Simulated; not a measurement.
Geometry (Å), basis def2-TZVP:
```xyz
5

C      0.00394     0.00525     0.76725
Cl    -0.01752     1.48253    -0.22626
Cl     0.01530    -1.48549    -0.20614
H     -0.89040    -0.00050     1.37838
H      0.90452     0.01928     1.36902
```

Output of a run of the program:

```
Functional definition: SVWN5
integrals: 0.04 GiB planned
780 factors; their error is unknown
mean field: 0.29 GiB planned
mean field evaluation 1: about -26020.9606 eV, gradient 4.4e1 eV
mean field evaluation 2: about -26010.4104 eV, gradient 7.5e1 eV
mean field evaluation 4: about -26025.3449 eV, gradient 2.5e0 eV
mean field evaluation 8: about -26025.3445 eV, gradient 7.0e-2 eV
mean field evaluation 16: about -26025.3445 eV, gradient 1.4e-5 eV
mean field -26025.34446400 eV, -956.4137684398 hartree, gradient 1.4e-5 eV, S^2 0.000000; 0 other end points of the search recorded, 0 dependent functions left out
the calculation of the forces begins
reference -26025.34449239 eV, -956.4137694831 hartree; 21, 21 occupied and 96, 96 virtual orbitals, 780 factors
relax step   1: F+E_penalty+E_count = -26025.34446400 eV  Δ(F+E_penalty+E_count) = +0.000e0 eV  max|allowed force component| = 9.823e-1 eV/Å  Δτ_max = 0.0000 Å  (27 SCF iters, accepted)
these checks for a lower state are left out or cut short: starts, cluster_reference, orbital_swaps, neighbouring_geometries, increment
integrals: 0.04 GiB planned
780 factors; their error is unknown
mean field: 0.29 GiB planned
mean field -26025.35890104 eV, -956.4142989914 hartree, gradient 2.2e-5 eV, S^2 0.000000; 0 other end points of the search recorded, 0 dependent functions left out
the calculation of the forces begins
reference -26025.35892942 eV, -956.4143000342 hartree; 21, 21 occupied and 96, 96 virtual orbitals, 780 factors
relax step   2: F+E_penalty+E_count = -26025.35890104 eV  Δ(F+E_penalty+E_count) = -1.444e-2 eV  max|allowed force component| = 5.188e-1 eV/Å  Δτ_max = 0.0128 Å  (30 SCF iters, accepted)
these checks for a lower state are left out or cut short: starts, cluster_reference, orbital_swaps, neighbouring_geometries, increment
integrals: 0.04 GiB planned
780 factors; their error is unknown
mean field: 0.29 GiB planned
mean field evaluation 32: about -26025.3636 eV, gradient 2.1e-5 eV
mean field -26025.36356835 eV, -956.4144705118 hartree, gradient 2.1e-5 eV, S^2 0.000000; 0 other end points of the search recorded, 0 dependent functions left out
the calculation of the forces begins
reference -26025.36359672 eV, -956.4144715544 hartree; 21, 21 occupied and 96, 96 virtual orbitals, 780 factors
relax step   3: F+E_penalty+E_count = -26025.36356835 eV  Δ(F+E_penalty+E_count) = -4.667e-3 eV  max|allowed force component| = 5.240e-2 eV/Å  Δτ_max = 0.0085 Å  (30 SCF iters, accepted)
these checks for a lower state are left out or cut short: starts, cluster_reference, orbital_swaps, neighbouring_geometries, increment
integrals: 0.04 GiB planned
780 factors; their error is unknown
mean field: 0.29 GiB planned
mean field -26025.36372919 eV, -956.4144764227 hartree, gradient 2.2e-5 eV, S^2 0.000000; 0 other end points of the search recorded, 0 dependent functions left out
the calculation of the forces begins
reference -26025.36375757 eV, -956.4144774655 hartree; 21, 21 occupied and 96, 96 virtual orbitals, 780 factors
relax step   4: F+E_penalty+E_count = -26025.36372919 eV  Δ(F+E_penalty+E_count) = -1.608e-4 eV  max|allowed force component| = 8.396e-3 eV/Å  Δτ_max = 0.0026 Å  (30 SCF iters, accepted)
these checks for a lower state are left out or cut short: starts, cluster_reference, orbital_swaps, neighbouring_geometries, increment
integrals: 0.04 GiB planned
780 factors; their error is unknown
mean field: 0.29 GiB planned
mean field -26025.36374280 eV, -956.4144769226 hartree, gradient 2.2e-5 eV, S^2 0.000000; 0 other end points of the search recorded, 0 dependent functions left out
the calculation of the forces begins
reference -26025.36377117 eV, -956.4144779654 hartree; 21, 21 occupied and 96, 96 virtual orbitals, 780 factors
relax step   5: F+E_penalty+E_count = -26025.36374280 eV  Δ(F+E_penalty+E_count) = -1.360e-5 eV  max|allowed force component| = 6.901e-4 eV/Å  Δτ_max = 0.0011 Å  (32 SCF iters, accepted)
integrals: 0.04 GiB planned
780 factors; their error is unknown
mean field: 0.29 GiB planned
mean field evaluation 64: about -26025.3637 eV, gradient 1.9e-2 eV
mean field -26025.36374280 eV, -956.4144769226 hartree, gradient 2.2e-5 eV, S^2 0.000000; 1 other end points of the search recorded, 0 dependent functions left out
the calculation of the forces begins
reference -26025.36377117 eV, -956.4144779654 hartree; 21, 21 occupied and 96, 96 virtual orbitals, 780 factors
Total energy: -26025.36377117 eV, -956.4144779654 hartree
Atom 0 at     0.003888     0.005171     0.756432 Å, force    -0.000004    -0.000005    -0.000690 eV/Å
Atom 1 at    -0.017277     1.461703    -0.223491 Å, force    -0.000001     0.000127     0.000165 eV/Å
Atom 2 at     0.015082    -1.464623    -0.203652 Å, force     0.000002    -0.000125     0.000166 eV/Å
Atom 3 at    -0.897792    -0.000564     1.381197 Å, force     0.000115     0.000002     0.000179 eV/Å
Atom 4 at     0.911941     0.019384     1.371759 Å, force    -0.000113    -0.000000     0.000180 eV/Å
Dipole moment:     0.001712     0.002278     0.333185 e Å
```

### Question
Write an input that produces this run.

### Answer
One answer among several that fit: 
Input:
```yaml
crystal:
  periodic: [false, false, false]
  atoms:
    - {symbol: C, position_ang: [0.00394345, 0.00524516, 0.76725426]}
    - {symbol: Cl, position_ang: [-0.01752138, 1.48253369, -0.22626440]}
    - {symbol: Cl, position_ang: [0.01529894, -1.48548974, -0.20614288]}
    - {symbol: H, position_ang: [-0.89039947, -0.00050138, 1.37837936]}
    - {symbol: H, position_ang: [0.90452024, 0.01928333, 1.36901878]}
basis:
  gaussian:
    orbitals: def2-TZVP
hamiltonian:
  xc: {name: SVWN5}
relax: {f_tol: 0.003, max_steps: 100}
```
